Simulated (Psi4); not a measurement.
# BH2ClO (SMILES OBCl) at SCS-MP2/6-311G(2df,2pd) (fitted SCF)

Aim: the vertical ionisation energy of BH2ClO at SCS-MP2/6-311G(2df,2pd) (fitted SCF), from 2 runs. 

The results are computed with Psi4 1.11.

1 further run of the same task is left out (set aside as unsound or not needed).

## Step 1: The system as given

BH2ClO has 5 atoms, charge 0, and is taken as a singlet. As SMILES, `OBCl`. The shape is that of a PBE0-D4/def2-TZVP optimisation. This is one conformer, not always the lowest.

Bond lengths: O1–B2 1.340 Å, B2–Cl3 1.766 Å, O1–H4 0.963 Å, B2–H5 1.189 Å. Angles: O1–B2–Cl3 121.0°, O1–B2–H5 119.8°, Cl3–B2–H5 119.2°, B2–O1–H4 113.9°.

## Step 2: The energy at SCS-MP2/6-311G(2df,2pd) (fitted SCF)

job.py

```python
import psi4

psi4.set_memory('1600 MB')
psi4.set_num_threads(1)
psi4.core.set_output_file('output.dat', False)

molecule = psi4.geometry("""
0 1
O     -0.863300    -0.618600    -0.002900
B      0.379000    -0.137200     0.137900
Cl     0.788600     1.496000    -0.395300
H     -1.477700     0.001200    -0.409700
H      1.223300    -0.815100     0.628600
""")

psi4.set_options({
    'basis': '6-311G(2df,2pd)',
    'scf_type': 'disk_df',
    'freeze_core': True,
    'mp2_type': 'conv',
})

e_tot = psi4.energy("scs-mp2")
print(f'scs-mp2 energy: {e_tot:.10f} Eh')
for k, v in sorted(psi4.core.scalar_variables().items()):
    print(f'{k:45s} {v:18.10f}')
```

Started as:

```sh
$ python job.py
```

output.dat:

```text
[...]
  Running in c1 symmetry.
[...]
  Nuclear repulsion =   84.721670096920292
[...]
  Multiplicity = 1
[...]
  Nalpha       = 16
  Nbeta        = 16
[...]
    Number of basis functions: 126
[...]
   @DF-RHF iter   1:  -560.28508790781063   -6.31886e-01   3.31137e-03 DIIS/ADIIS
[...]
   @DF-RHF iter  11:  -560.35447513866177   -1.47793e-11   6.32384e-09 DIIS
[...]
    Orbital Energies [Eh]
    ---------------------
    Doubly Occupied:
       1A   -104.835703     2A    -20.597363     3A    -10.563684
       4A     -8.031045     5A     -8.029925     6A     -8.029705
       7A     -7.682732     8A     -1.399881     9A     -1.112597
      10A     -0.789991    11A     -0.658632    12A     -0.621205
      13A     -0.575630    14A     -0.511501    15A     -0.477039
      16A     -0.462961
[...]
  @DF-RHF Final Energy:  -560.35447513866177
   => Energetics <=
    Nuclear Repulsion Energy =             84.7216700969202918
    One-Electron Energy =                -941.3931003198380267
    Two-Electron Energy =                 296.3169550842559374
    Total Energy =                       -560.3544751386617691
[...]
 Multipole Moments:
 ------------------------------------------------------------------------------------
     Multipole            Electronic (a.u.)      Nuclear  (a.u.)        Total (a.u.)
 ------------------------------------------------------------------------------------
 L = 1.  Multiply by 2.5417464519 to convert [e a0] to [Debye]
 Dipole X            :          0.9403082           -1.3289311           -0.3886229
 Dipole Y            :          2.0181180           -2.0113007            0.0068173
 Dipole Z            :         -0.5434356            0.4375798           -0.1058558
 Magnitude           :                                                    0.4028395
[...]
	SCS-MP2 Total Energy (a.u.)        :  -560.86579563483906
	SOS-MP2 Total Energy (a.u.)        :  -560.82299511133510
	SCSN-MP2 Total Energy (a.u.)       :  -560.58046190276320
[...]
	SOS-PI-MP2 Total Energy (a.u.)     :  -560.90108177344734
[...]
	MP2 Total Energy (a.u.)            :  -560.87331001973507
[...]
```

The script printed:

```text
scs-mp2 energy: -560.8657956348 Eh
CURRENT CORRELATION ENERGY                         -0.5113204962
CURRENT ENERGY                                   -560.8657956348
CURRENT REFERENCE ENERGY                         -560.3544751387
DD SOLVATION ENERGY                                 0.0000000000
HF KINETIC ENERGY                                 560.3152625627
HF POTENTIAL ENERGY                             -1120.6697377014
HF TOTAL ENERGY                                  -560.3544751387
HF VIRIAL RATIO                                     2.0000699831
MP2 CORRELATION ENERGY                             -0.5188348811
MP2 DOUBLES ENERGY                                 -0.5188348811
MP2 OPPOSITE-SPIN CORRELATION ENERGY               -0.3904333106
MP2 SAME-SPIN CORRELATION ENERGY                   -0.1284015705
MP2 SINGLES ENERGY                                  0.0000000000
MP2 TOTAL ENERGY                                 -560.8733100197
NUCLEAR REPULSION ENERGY                           84.7216700969
ONE-ELECTRON ENERGY                              -941.3931003198
PCM POLARIZATION ENERGY                             0.0000000000
PE ENERGY                                           0.0000000000
SCF ITERATION ENERGY                             -560.3544751387
SCF ITERATIONS                                     11.0000000000
SCF TOTAL ENERGY                                 -560.3544751387
SCS(N)-MP2 CORRELATION ENERGY                      -0.2259867641
SCS(N)-MP2 TOTAL ENERGY                          -560.5804619028
SCS-MP2 CORRELATION ENERGY                         -0.5113204962
SCS-MP2 TOTAL ENERGY                             -560.8657956348
SCS-MP2-VDW CORRELATION ENERGY                     -0.5639554228
SCS-MP2-VDW TOTAL ENERGY                         -560.9184305614
SOS-MP2 CORRELATION ENERGY                         -0.4685199727
SOS-MP2 TOTAL ENERGY                             -560.8229951113
SOS-PI-MP2 CORRELATION ENERGY                      -0.5466066348
SOS-PI-MP2 TOTAL ENERGY                          -560.9010817734
TWO-ELECTRON ENERGY                               296.3169550843
```

Wall time 11 s (1 thread of Intel Xeon Platinum 8488C (Sapphire Rapids), shared host); peak memory 1 GiB.

## Step 3: The doublet cation

input.json

```json
{
 "schema_name": "qcschema_input",
 "schema_version": 1,
 "molecule": {
  "schema_name": "qcschema_molecule",
  "schema_version": 2,
  "symbols": ["O", "B", "Cl", "H", "H"],
  "geometry": [-1.63140056, -1.16898458, -0.00548021, 0.7162062, -0.25927042, 0.26059323, 1.49023802, 2.82703028, -0.74700874, -2.79244829, 0.00226767, -0.77422079, 2.31170197, -1.54031576, 1.18788184],
  "molecular_charge": 1,
  "molecular_multiplicity": 2
 },
 "driver": "energy",
 "model": {
  "method": "scs-mp2",
  "basis": "6-311G(2df,2pd)"
 },
 "keywords": {
  "reference": "uhf",
  "scf_type": "disk_df",
  "freeze_core": true,
  "mp2_type": "conv"
 }
}
```

Started as:

```sh
$ psi4 --qcschema input.json -n 1 --memory 1600MB
```

stdout:

```text
[...]
  Running in c1 symmetry.
[...]
  Nuclear repulsion =   84.721670250700868
[...]
  Multiplicity = 2
[...]
  Nalpha       = 16
  Nbeta        = 15
[...]
    Number of basis functions: 126
[...]
   @DF-UHF iter   1:  -559.82343233639028   -1.70231e-01   3.54806e-03 DIIS/ADIIS
[...]
   @DF-UHF iter  19:  -559.94839184785951   -1.08002e-11   4.45494e-09 DIIS
[...]
   @S^2 Observed:                7.613736945E-01
[...]
    Orbital Energies [Eh]
    ---------------------
    Alpha Occupied:
       1A   -105.245167     2A    -20.827696     3A    -10.968914
       4A     -8.454665     5A     -8.430705     6A     -8.429543
       7A     -7.935990     8A     -1.626751     9A     -1.510912
      10A     -1.022627    11A     -0.957547    12A     -0.936415
      13A     -0.853429    14A     -0.823638    15A     -0.774816
      16A     -0.771141
    Alpha Virtual:
      17A     -0.107887    18A     -0.041907    19A     -0.037585
      20A      0.024053    21A      0.044178    22A      0.095628
      23A      0.128508    24A      0.134215    25A      0.141605
[...]
  @DF-UHF Final Energy:  -559.94839184785951
   => Energetics <=
    Nuclear Repulsion Energy =             84.7216702507008677
    One-Electron Energy =                -931.3862696643608388
    Two-Electron Energy =                 286.7162075658004596
    Total Energy =                       -559.9483918478595115
  UHF NO Occupations:
  HONO-2 :   14  A 1.9993530
  HONO-1 :   15  A 1.9956171
[...]
 Multipole Moments:
 ------------------------------------------------------------------------------------
     Multipole            Electronic (a.u.)      Nuclear  (a.u.)        Total (a.u.)
 ------------------------------------------------------------------------------------
 L = 1.  Multiply by 2.5417464519 to convert [e a0] to [Debye]
 Dipole X            :          1.5967899           -1.3289311            0.2678588
 Dipole Y            :          2.8093163           -2.0113007            0.7980155
 Dipole Z            :         -0.6800554            0.4375798           -0.2424756
 Magnitude           :                                                    0.8759975
[...]
	SCS-MP2 Total Energy (a.u.)        :  -560.42383886499556
	SOS-MP2 Total Energy (a.u.)        :  -560.42148410270443
	SCSN-MP2 Total Energy (a.u.)       :  -560.15297323164793
[...]
	SOS-PI-MP2 Total Energy (a.u.)     :  -560.45787581461548
[...]
	MP2 Total Energy (a.u.)            :  -560.42854838957805
[...]
```

The result, in JSON:

```text
{
 "driver": "energy",
 "model": {
  "method": "scs-mp2",
  "basis": "6-311G(2df,2pd)"
 },
 "success": true,
 "return_result": -560.4238388649956,
 "properties": {
  "calcinfo_nbasis": 126,
  "calcinfo_nmo": 126,
  "calcinfo_nalpha": 16,
  "calcinfo_nbeta": 15,
  "calcinfo_natom": 5,
  "nuclear_repulsion_energy": 84.72167025070087,
  "return_energy": -560.4238388649956,
  "scf_one_electron_energy": -931.3862696643608,
  "scf_two_electron_energy": 286.71620756580046,
  "scf_dipole_moment": [0.26785877166644867, 0.7980155330103407, -0.24247561715042765],
  "scf_total_energy": -559.9483918478595,
  "scf_iterations": 19,
  "mp2_same_spin_correlation_energy": -0.11623942260709222,
  "mp2_opposite_spin_correlation_energy": -0.36391711911143,
  "mp2_singles_energy": 0.0,
  "mp2_doubles_energy": -0.48015654171852223,
  "mp2_correlation_energy": -0.48015654171854294,
  "mp2_total_energy": -560.428548389578
 }
}
```

Run time: 15 s. Hardware: 1 thread of Intel Xeon Platinum 8488C (Sapphire Rapids), shared host; peak memory 1 GiB.

## Step 4: What came out

Level: SCS-MP2/6-311G(2df,2pd) (fitted SCF), 7 core orbitals frozen.

| quantity | value |
| --- | --- |
| singlet BH2ClO: total energy | -560.86580 Eh |
| singlet BH2ClO: HOMO energy (Hartree–Fock orbitals) | -12.60 eV |
| singlet BH2ClO: LUMO energy (Hartree–Fock orbitals) | 3.51 eV |
| singlet BH2ClO: HOMO–LUMO gap (Hartree–Fock orbitals) | 16.10 eV |
| singlet BH2ClO: correlation energy (7 core orbitals frozen) | -511.3 mEh |
| doublet cation: total energy | -560.42384 Eh |
| doublet cation: HOMO energy (Hartree–Fock orbitals) (highest over α and β) | -20.62 eV |
| doublet cation: LUMO energy (Hartree–Fock orbitals) (lowest over α and β) | -9.61 eV |
| doublet cation: correlation energy (7 core orbitals frozen) | -475.4 mEh |
| doublet cation: ⟨S²⟩ of the reference determinant | 0.761 |
| vertical ionisation energy (to the doublet cation) | 12.026 eV |

In words: Removing an electron at fixed nuclei costs 12.03 eV (1160 kJ/mol).
